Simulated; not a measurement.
**C6H12 (cyclohexane): SVWN5/6-31G(d) (spherical functions)**

What is the vertical ionisation energy of C6H12 (cyclohexane) at SVWN5/6-31G* (spherical functions)? 

Program for the calculation: unnamed code.

23 further runs of the same task are left out: 23 set aside as unsound or not needed. Runs told in other sessions of the task aren't counted.

### Step 1. The system as given

C6H12: 18 atoms, total charge 0, spin state singlet. SMILES: `C1CCCCC1`. Geometry: relaxed at PBE0-D4/def2-TZVP. The six-membered ring is boat-like, not the chair, which as a rule lies lower.

Some bond lengths: C1–C2 1.521 Å, C2–C3 1.534 Å, C3–C4 1.534 Å, C4–C5 1.521 Å, C1–C6 1.534 Å, C5–C6 1.534 Å, C1–H7 1.093 Å, C1–H8 1.096 Å, C2–H9 1.096 Å, C2–H10 1.093 Å, C3–H11 1.094 Å, C3–H12 1.094 Å, C4–H13 1.093 Å, C4–H14 1.096 Å, C5–H15 1.093 Å, C5–H16 1.096 Å. Some angles: C1–C2–C3 110.7°, C2–C1–C6 110.7°, C2–C3–C4 112.0°, C3–C4–C5 110.7°, C4–C5–C6 110.7°, C1–C6–C5 112.0°, C1–C2–H9 108.8°, C1–C2–H10 111.0°, C3–C2–H9 110.0°, C3–C2–H10 110.2°.

### Step 2. A single-point energy at SVWN5/6-31G(d) (spherical functions)

input.yaml

```yaml
crystal:
  periodic: [false, false, false]
  atoms:
    - {symbol: C, position_ang: [-0.180660, 1.314990, -0.533360]}
    - {symbol: C, position_ang: [1.194740, 0.763490, -0.190250]}
    - {symbol: C, position_ang: [1.243670, -0.752660, -0.418870]}
    - {symbol: C, position_ang: [-0.117920, -1.415100, -0.172900]}
    - {symbol: C, position_ang: [-0.896330, -0.663440, 0.896060]}
    - {symbol: C, position_ang: [-1.243510, 0.752710, 0.419240]}
    - {symbol: H, position_ang: [-0.183860, 2.407650, -0.500010]}
    - {symbol: H, position_ang: [-0.422420, 1.042030, -1.566780]}
    - {symbol: H, position_ang: [1.414230, 0.990950, 0.859030]}
    - {symbol: H, position_ang: [1.972790, 1.259100, -0.776800]}
    - {symbol: H, position_ang: [1.571300, -0.963090, -1.441570]}
    - {symbol: H, position_ang: [1.996170, -1.195980, 0.240470]}
    - {symbol: H, position_ang: [0.017110, -2.463560, 0.105540]}
    - {symbol: H, position_ang: [-0.704420, -1.419870, -1.098590]}
    - {symbol: H, position_ang: [-1.806540, -1.203340, 1.170010]}
    - {symbol: H, position_ang: [-0.287590, -0.613210, 1.805900]}
    - {symbol: H, position_ang: [-1.350930, 1.412340, 1.285790]}
    - {symbol: H, position_ang: [-2.215790, 0.746980, -0.082920]}
basis:
  gaussian:
    orbitals: 6-31G_st_-spherical.json
accuracy: high
magnetization:
  spin_polarized: false
  initial_magnetization: 0
output: {orbitals: {seedname: orbitals}}
hamiltonian:
  xc: {name: SVWN5}
```

The basis set 6-31G* is read from a file made from the Basis Set Exchange's data (not shown).

On the command line:

```console
$ dft run input.yaml --threads 1 --pin off --max-ram 3480MiB --events-out events.jsonl --progress --plain --runs-dir runs
```

The program printed:

```text
Warning: RAYON_NUM_THREADS=1 ignored (pool sized by the plan → 1); use --threads N
Functional definition: SVWN5
  name "SVWN5"
  exchange = slater_x
  correlation = vwn5_c
2892 factors; integrals over basis functions are off by at most 3.5e-9 eV
mean field evaluation 1: about -6341.2944 eV, gradient 7.8e1 eV
mean field evaluation 2: about -6314.9625 eV, gradient 1.3e2 eV
mean field evaluation 4: about -6356.9416 eV, gradient 2.0e0 eV
mean field evaluation 8: about -6356.9431 eV, gradient 2.0e-1 eV
mean field evaluation 16: about -6356.9432 eV, gradient 6.9e-7 eV
mean field -6356.94316399 eV, -233.6133523857 hartree, gradient 3.9e-8 eV, S^2 0.000000; 0 other end points of the search recorded, 0 dependent functions left out
reference -6356.94316669 eV, -233.6133524851 hartree; 24, 24 occupied and 84, 84 virtual orbitals, 2892 factors
Total energy: -6356.94316669 eV, -233.6133524851 hartree
```

Wall time 11 s (1 thread of Intel Xeon Platinum 8259CL at 2.50GHz (Skylake/Cascade Lake), shared host); peak memory 0.39 GiB.

### Step 3. The doublet cation at the same level

input.yaml: that of step 2 with these lines changed.

```diff
@@ -24,6 +24,2 @@
     orbitals: 6-31G_st_-spherical.json
-accuracy: high
-magnetization:
-  spin_polarized: false
-  initial_magnetization: 0
 output: {orbitals: {seedname: orbitals}}
@@ -31 +27,6 @@
   xc: {name: SVWN5}
+total_charge: 1
+accuracy: high
+magnetization:
+  spin_polarized: true
+  initial_magnetization: 1
```

The basis set 6-31G* is read from a file made from the Basis Set Exchange's data (not shown).

On the command line:

```console
$ dft run input.yaml --threads 1 --pin off --max-ram 3480MiB --events-out events.jsonl --progress --plain --runs-dir runs
```

The program printed:

```text
Warning: RAYON_NUM_THREADS=1 ignored (pool sized by the plan → 1); use --threads N
[... 4 set-up lines as earlier in the session ...]
2892 factors; integrals over basis functions are off by at most 3.5e-9 eV
mean field evaluation 1: about -6325.4406 eV, gradient 6.6e1 eV
mean field evaluation 2: about -6288.6609 eV, gradient 1.1e2 eV
mean field evaluation 4: about -6347.3251 eV, gradient 4.6e0 eV
mean field evaluation 8: about -6347.4087 eV, gradient 1.3e0 eV
mean field evaluation 16: about -6347.4184 eV, gradient 1.3e-3 eV
mean field evaluation 32: about -6347.3749 eV, gradient 2.4e-1 eV
mean field -6347.41841565 eV, -233.2633243404 hartree, gradient 2.5e-8 eV, S^2 0.750457; 6 other end points of the search recorded, 0 dependent functions left out
reference -6347.41841817 eV, -233.2633244330 hartree; 24, 23 occupied and 84, 85 virtual orbitals, 2892 factors
Total energy: -6347.41841817 eV, -233.2633244330 hartree
```

Wall time 24 s (1 thread of Intel Xeon Platinum 8259CL at 2.50GHz (Skylake/Cascade Lake), shared host); peak memory 0.49 GiB.

### Step 4. Summary of results

At SVWN5/6-31G* (spherical functions):

```
                                          quantity          value
                       singlet C6H12: total energy  -233.61335 Eh
                        singlet C6H12: HOMO energy       -6.69 eV
                        singlet C6H12: LUMO energy        1.38 eV
                      singlet C6H12: HOMO–LUMO gap        8.08 eV
                      doublet cation: total energy  -233.26332 Eh
doublet cation: HOMO energy (highest over α and β)      -12.36 eV
                              doublet cation: ⟨S²⟩          0.750
vertical ionisation energy (to the doublet cation)       9.525 eV
```

The vertical ionisation energy comes to 9.52 eV (919 kJ/mol). −ε(HOMO) before ionisation, 6.69 eV, is 2.83 eV below this ionisation energy.
